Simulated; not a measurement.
in.yaml

```yaml
crystal:
  periodic: [false, false, false]
  atoms:
    - {symbol: Si, position_ang: [0.000000, 0.000000, -1.757378]}
    - {symbol: B, position_ang: [0.000000, 0.000000, 5.030622]}
    - {symbol: H, position_ang: [0.000000, 0.000000, -3.273243]}
basis:
  gaussian: {orbitals: cc-pVDZ}
correlation: {method: fic_mrcisd_q, electrons: outside_noble_gas, active_space: {window: {electrons: 8, orbitals: 9}, shells: [{species: B, l: s, shell: 2}, {species: B, l: p, shell: 2}, {species: H, l: s, shell: 1}, {species: Si, l: s, shell: 3}, {species: Si, l: p, shell: 3}]}}
```

```sh
$ dft run in.yaml --threads 1 --pin off --events-out ev --progress --plain --max-ram 2393MiB
```

**Question.** Roughly how long does this take on 1 thread of Arm Neoverse V1, shared host, and how much host memory?

**Answer.** 8 s wall and 0.33 GiB.

```
627 factors; integrals over basis functions are off by at most 2.1e-7 eV
mean field evaluation 1: about -8535.4086 eV, gradient 1.1e1 eV
mean field evaluation 2: about -8535.4097 eV, gradient 1.1e1 eV
mean field evaluation 4: about -8533.1547 eV, gradient 2.0e1 eV
mean field evaluation 8: about -8538.9062 eV, gradient 1.1e-1 eV
mean field evaluation 16: about -8538.8753 eV, gradient 1.9e0 eV
mean field evaluation 32: about -8538.9221 eV, gradient 1.8e-3 eV
mean field evaluation 64: about -8538.8946 eV, gradient 2.8e-1 eV
mean field evaluation 96: about -8538.9219 eV, gradient 9.4e-3 eV
mean field evaluation 128: about -8537.8362 eV, gradient 9.7e0 eV
mean field -8538.92207016 eV, -313.7995981891 hartree, gradient 2.5e-6 eV, S^2 0.000000; 11 other end points of the search recorded, 0 dependent functions left out; unrestricted orbitals would lower it
reference -8538.92207016 eV, -313.7995981891 hartree; 10, 10 occupied and 27, 27 virtual orbitals, 627 factors
state -8544.88302224 eV, -314.0186591377 hartree
contracted CI cycle   1: correlation 0.00000000 eV, 0.0000000000 hartree, residual 9.92e0 eV
contracted CI cycle   2: correlation -2.26384723 eV, -0.0831948511 hartree, residual 2.09e0 eV
contracted CI cycle   3: correlation -2.35523664 eV, -0.0865533501 hartree, residual 4.47e-1 eV
contracted CI cycle   4: correlation -2.35911118 eV, -0.0866957367 hartree, residual 1.19e-1 eV
contracted CI cycle   5: correlation -2.35938017 eV, -0.0867056221 hartree, residual 2.83e-2 eV
contracted CI cycle   6: correlation -2.35939606 eV, -0.0867062061 hartree, residual 6.63e-3 eV
contracted CI cycle   7: correlation -2.35939691 eV, -0.0867062373 hartree, residual 1.66e-3 eV
contracted CI cycle   8: correlation -2.35939697 eV, -0.0867062393 hartree, residual 4.48e-4 eV
state -8544.88302224 eV, -314.0186591377 hartree; corrected -8547.39395636 eV, -314.1109342647 hartree
Total energy: -8547.39395636 eV, -314.1109342647 hartree
Checks for a lower state left out: starts, orbital_swaps
```

Natural occupations: 1.9798 1.9304 1.8912 1.0000 1.0000 0.0639 0.0544 0.0544 0.0259.
